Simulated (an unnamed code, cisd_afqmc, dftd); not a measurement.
Reaction: C2H6S (methylsulfanylmethane, SMILES CSC) → CH3 (SMILES [CH3], doublet) + CH3S (SMILES C[S], doublet) (the C-S bond breaks)
Each species at its own B3LYP-D3(BJ)/def2-TZVP minimum (unnamed code).

Property: bond dissociation energy (enthalpy at 298 K, B3LYP-D3(BJ) rigid-rotor harmonic-oscillator terms), in kcal/mol. Radicals and triplets start from unrestricted determinants; spin-orbit coupling is neglected. Correlated methods leave the cores frozen. Rows without X2C or -DK are non-relativistic. The Monte Carlo rows (phaseless AFQMC, CISD trial, step 0.005/hartree) carry one-sigma bars that omit the constraint's bias. Outlying blocks are dropped, and bars are widened where a walk drifts. Over all cases where full CI ran beside it in this data, AFQMC minus full CI had a median of +0.1 mEh and passed +0.4 mEh in a tenth of the cases. CBS(X,Y): correlation extrapolated as X^-3, Hartree-Fock from the larger set. A bracket is a step between two methods taken in the basis named. The functionals are non-relativistic, so their misses hold any scalar relativity. Double hybrids freeze cores in their MP2 part. '+ core + X2C': CCSD(T) terms for core correlation (cc-pwCVTZ, 1s frozen past Ne) and scalar relativity (cc-pVTZ-DK).

| level | program | bond dissociation energy (kcal/mol) | difference against the last row |
|---|---|---|---|
| HF/cc-pV(T+d)Z | unnamed code | 41.0 | -32.8 |
| PBE-D3(BJ)/def2-TZVPD | unnamed code + dftd3 | 74.0 | 0.2 |
| PBE0/def2-TZVPD | unnamed code | 70.7 | -3.1 |
| r2SCANh/def2-TZVPD | unnamed code | 66.8 | -7.0 |
| B2GP-PLYP-D3(BJ)/def2-TZVPD | unnamed code + dftd3 | 70.9 | -2.9 |
| B2GP-PLYP-D4/def2-TZVPD | unnamed code + dftd4 | 70.5 | -3.3 |
| CCSD(T)/cc-pV(D+d)Z | unnamed code | 67.3 | -6.5 |
| AFQMC/CISD/cc-pV(D+d)Z | cisd_afqmc | 67.3 ± 0.3 | -6.5 |
| CCSD(T)/CBS(cc-pV(T+d)Z,cc-pV(Q+d)Z) + [CCSDT(Q) - CCSD(T)]/cc-pV(D+d)Z + core + X2C | unnamed code | 73.8 | 0.0 |
